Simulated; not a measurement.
# Si2H5O (SMILES O[SiH][SiH3]) at U-wB97X/def2-SVPD

What is the vertical electron affinity of Si2H5O at U-wB97X/def2-SVPD? 

The calculation is run with an electronic-structure code.

49 further runs of the same task are left out: 49 set aside as unsound or not needed.

## Step 1: The system as given

Si2H5O has 8 atoms, charge 0, and is taken as a doublet. SMILES: `O[SiH][SiH3]`. The shape is that of a PBE0-D4/def2-TZVP optimisation. This is one conformer, not always the lowest.

Bond lengths: O1–Si2 1.657 Å, Si2–Si3 2.344 Å, O1–H4 0.959 Å, Si2–H5 1.490 Å, Si3–H6 1.488 Å, Si3–H7 1.491 Å, Si3–H8 1.489 Å. Angles: O1–Si2–Si3 114.2°, O1–Si2–H5 104.7°, Si3–Si2–H5 113.1°, Si2–O1–H4 116.9°, Si2–Si3–H6 108.0°, Si2–Si3–H7 114.5°, Si2–Si3–H8 108.6°, H6–Si3–H7 108.9°, H6–Si3–H8 108.7°, H7–Si3–H8 108.0°.

## Step 2: A single-point energy at U-wB97X/def2-SVPD

Contents of input.yaml:

```yaml
basis:
  gaussian: {orbitals: def2-SVPD}
crystal:
  periodic: [false, false, false]
  atoms:
    - {symbol: O, position_ang: [-0.929000, 0.938400, -1.717100]}
    - {symbol: Si, position_ang: [0.090400, 1.134000, -0.425000]}
    - {symbol: Si, position_ang: [0.314200, -0.774200, 0.917600]}
    - {symbol: H, position_ang: [-1.805900, 0.598400, -1.530300]}
    - {symbol: H, position_ang: [1.378700, 1.582300, -1.024400]}
    - {symbol: H, position_ang: [1.190000, -0.426800, 2.069000]}
    - {symbol: H, position_ang: [0.883900, -1.960400, 0.216700]}
    - {symbol: H, position_ang: [-1.030200, -1.148700, 1.437600]}
hamiltonian: {xc: {name: wB97X}}
magnetization: {spin_polarized: true, initial_magnetization: 1}
accuracy: high
output: {orbitals: {seedname: orbitals}}
```

Launch:

```console
dft run input.yaml --threads 1 --pin off --max-ram 3480MiB --events-out events.jsonl --progress --plain --runs-dir runs
```

Log:

```text
Warning: RAYON_NUM_THREADS=1 ignored (pool sized by the plan → 1); use --threads N
Functional definition: wB97X
  name "wB97X"
  parameter omega = 0.3/bohr
  parameter cx = 0.157706
  parameter cx1 = 0.726479
  parameter cx2 = 1.04760
  parameter cx3 = -5.70635
  parameter cx4 = 13.2794
  parameter css1 = -4.33879
  parameter css2 = 18.2308
  parameter css3 = -31.7430
  parameter css4 = 17.2901
  parameter cos1 = 2.37031
  parameter cos2 = -11.3995
  parameter cos3 = 6.58405
  parameter cos4 = -3.78132
  exchange = spin_sum(e_x_unif_sr(omega)*poly(b97_u_x, 1 - cx, cx1, cx2, cx3, cx4)) + cx*exact_x_sr(omega)
      + exact_x_lr(omega)
  correlation = spin_sum(e_c_pw_same_spin*poly(b97_u_same, 1, css1, css2, css3, css4))
      + integral(e_c_pw_opposite_spin*poly(b97_u_opposite, 1, cos1, cos2, cos3, cos4))
2160 factors; integrals over basis functions are off by at most 3.6e-9 eV
506 factors; integrals over basis functions are off by at most 1.8e-9 eV
mean field evaluation 1: about -17872.1610 eV, gradient 3.2e1 eV
mean field evaluation 2: about -17870.2215 eV, gradient 4.1e1 eV
mean field evaluation 4: about -17875.9836 eV, gradient 4.2e-1 eV
mean field evaluation 8: about -17876.0393 eV, gradient 6.0e-2 eV
mean field evaluation 16: about -17876.0394 eV, gradient 2.8e-4 eV
mean field -17876.03940512 eV, -656.9323313234 hartree, gradient 7.7e-8 eV, S^2 0.753598; 0 other end points of the search recorded, 0 dependent functions left out
reference -17876.03940138 eV, -656.9323311860 hartree; 21, 20 occupied and 90, 91 virtual orbitals, 2160 factors
Total energy: -17876.03940138 eV, -656.9323311860 hartree
```

Run time: 61 s. Hardware: 1 thread of Arm Neoverse V2, shared host; peak memory 0.98 GiB.

## Step 3: The singlet anion

Contents of job.yaml:

```yaml
crystal:
  periodic: [false, false, false]
  atoms:
    - {symbol: O, position_ang: [-0.929000, 0.938400, -1.717100]}
    - {symbol: Si, position_ang: [0.090400, 1.134000, -0.425000]}
    - {symbol: Si, position_ang: [0.314200, -0.774200, 0.917600]}
    - {symbol: H, position_ang: [-1.805900, 0.598400, -1.530300]}
    - {symbol: H, position_ang: [1.378700, 1.582300, -1.024400]}
    - {symbol: H, position_ang: [1.190000, -0.426800, 2.069000]}
    - {symbol: H, position_ang: [0.883900, -1.960400, 0.216700]}
    - {symbol: H, position_ang: [-1.030200, -1.148700, 1.437600]}
basis:
  gaussian: {orbitals: def2-SVPD}
total_charge: -1
hamiltonian: {xc: {name: wB97X}}
accuracy: high
output: {orbitals: {seedname: orbitals}}
```

Launch:

```console
dft run job.yaml --threads 1 --pin off --max-ram 3480MiB --events-out events.jsonl --progress --plain --runs-dir runs
```

Log, shortened:

```text
Warning: RAYON_NUM_THREADS=1 ignored (pool sized by the plan → 1); use --threads N
[... 2 set-up lines as earlier in the session ...]
[...]
      + exact_x_lr(omega)
[...]
      + integral(e_c_pw_opposite_spin*poly(b97_u_opposite, 1, cos1, cos2, cos3, cos4))
2162 factors; integrals over basis functions are off by at most 3.6e-9 eV
506 factors; integrals over basis functions are off by at most 1.8e-9 eV
[...]
mean field -17876.70896781 eV, -656.9569372985 hartree, gradient 4.1e-8 eV, S^2 0.000000; 0 other end points of the search recorded, 0 dependent functions left out
reference -17876.70896386 eV, -656.9569371533 hartree; 21, 21 occupied and 90, 90 virtual orbitals, 2162 factors
Total energy: -17876.70896386 eV, -656.9569371533 hartree
```

It took 34 s on 1 thread of Arm Neoverse V2, shared host; peak memory 0.62 GiB.

## Step 4: What came out

Level: U-wB97X/def2-SVPD.

| quantity | value |
| --- | --- |
| doublet Si2H5O: total energy | -656.93233 Eh |
| doublet Si2H5O: HOMO energy (highest over α and β) | -7.86 eV |
| doublet Si2H5O: LUMO energy (lowest over α and β) | -0.78 eV |
| doublet Si2H5O: ⟨S²⟩ | 0.754 |
| singlet anion: total energy | -656.95694 Eh |
| singlet anion: HOMO energy | -0.90 eV |
| singlet anion: LUMO energy | 5.78 eV |
| singlet anion: HOMO–LUMO gap (to an unbound level, set by the basis) | 6.68 eV |
| vertical electron affinity (to the singlet anion) | 0.670 eV |

What this shows: At fixed nuclei the extra electron is bound by 0.67 eV (15.4 kcal/mol).
